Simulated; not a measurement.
Wall time of one geometry of benzene (C$_{6}$H$_{6}$) on 72 threads on Grace (Neoverse V2), one socket. Gaussian bases, the program's default integral fits, an otherwise idle machine; small jobs can leave threads idle. Runs that failed, didn't converge or took under half a second are not listed.

```tsv
level/basis	basis functions	asked for	time
PBE0/def2-TZVPD	276	energy and forces	0.53 s
B3LYP/def2-TZVPD	276	energy and forces	0.53 s
CCSD/cc-pVDZ	114	energy	0.53 s
B2PLYP/def2-TZVPD	276	energy	0.56 s
RPA@PBE/cc-pVTZ	264	energy	0.57 s
HSE06/def2-TZVPD	276	energy and forces	0.63 s
r2SCAN/def2-TZVPD	276	energy and forces	0.64 s
CCSD(T)/cc-pVDZ	114	energy	0.69 s
wB97X-V/def2-TZVPD	276	energy and forces	0.88 s
wB97M-V/def2-TZVPD	276	energy and forces	1.0 s
PBE0/cc-pVQZ	510	energy and forces	1.1 s
CCSD/cc-pVTZ	264	energy	3.1 s
CCSD(T)/cc-pVTZ	264	energy	8.5 s
CCSD(T)/cc-pVQZ	510	energy	120 s
```
